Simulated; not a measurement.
The input, for the program:

```yaml
crystal:
  periodic: [false, false, false]
  atoms:
    - {symbol: Ge, position_ang: [0.036254, -0.028334, 0.695241]}
    - {symbol: N, position_ang: [-0.128620, 0.488041, -1.190835]}
    - {symbol: O, position_ang: [-0.052000, -0.298614, -2.113994]}
basis:
  gaussian: {orbitals: cc-pVDZ}
magnetization: {spin_polarized: true, initial_magnetization: 3}
correlation: {method: bccd, electrons: outside_noble_gas}
scf: {lower_state_search: light}
output: {forces: true}
```

```sh
$ dft run in.yaml --threads 1 --pin off --events-out ev --progress --plain --max-ram 2393MiB
```

The program prints:

```
596 factors; integrals over basis functions are off by at most 1.0e-3 eV
mean field evaluation 1: about -59987.6913 eV, gradient 1.3e1 eV
mean field evaluation 2: about -59987.7651 eV, gradient 1.3e1 eV
mean field evaluation 4: about -59988.9012 eV, gradient 2.9e0 eV
mean field evaluation 8: about -59988.9787 eV, gradient 3.2e-1 eV
mean field evaluation 16: about -59988.9835 eV, gradient 3.1e-6 eV
mean field evaluation 32: about -59988.5672 eV, gradient 6.0e-6 eV
mean field evaluation 64: about -59988.7503 eV, gradient 4.2e0 eV
mean field evaluation 96: about -59988.5672 eV, gradient 1.9e-3 eV
mean field evaluation 128: about -59986.4283 eV, gradient 1.5e-1 eV
mean field evaluation 160: about -59986.4299 eV, gradient 9.8e-2 eV
...
cycle  10  -10.77104627 eV  change    1.5e-4 eV  update   8.8e-5
cycle  11  -10.77107855 eV  change   -3.2e-5 eV  update   4.4e-5
cycle  12  -10.77105892 eV  change    2.0e-5 eV  update   2.1e-5
cycle  13  -10.77105772 eV  change    1.2e-6 eV  update   9.3e-6
cycle  14  -10.77106215 eV  change   -4.4e-6 eV  update   4.2e-6
cycle  15  -10.77106076 eV  change    1.4e-6 eV  update   2.0e-6
cycle  16  -10.77106129 eV  change   -5.3e-7 eV  update   1.0e-6
cycle  17  -10.77106124 eV  change    5.4e-8 eV  update   5.8e-7
cycle  18  -10.77106100 eV  change    2.4e-7 eV  update   3.0e-7
cycle  19  -10.77106091 eV  change    9.0e-8 eV  update   1.7e-7
WARN: the results are in doubt because among natural orbitals full CI differs from the method by -0.108 eV
the calculation of the forces begins
Total energy: -59999.75455311 eV, -2204.9503105323 hartree
Atom 0 at     0.036254    -0.028334     0.695241 Å, force     0.011659    -0.035124     0.137951 eV/Å
Atom 1 at    -0.128620     0.488041    -1.190835 Å, force     0.049571    -0.590532    -0.865834 eV/Å
Atom 2 at    -0.052000    -0.298614    -2.113994 Å, force    -0.061230     0.625656     0.727883 eV/Å
Dipole moment:     0.014838    -0.013436     0.278484 e Å
In doubt: among natural orbitals full CI differs from the method by -0.108 eV
```

Forces (eV/Å):
```
Ge   0.012 -0.035  0.138
N    0.050 -0.591 -0.866
O   -0.061  0.626  0.728
```

Ran on 1 thread of Intel Xeon, shared host: 64 s wall, 0.22 GiB peak host memory.
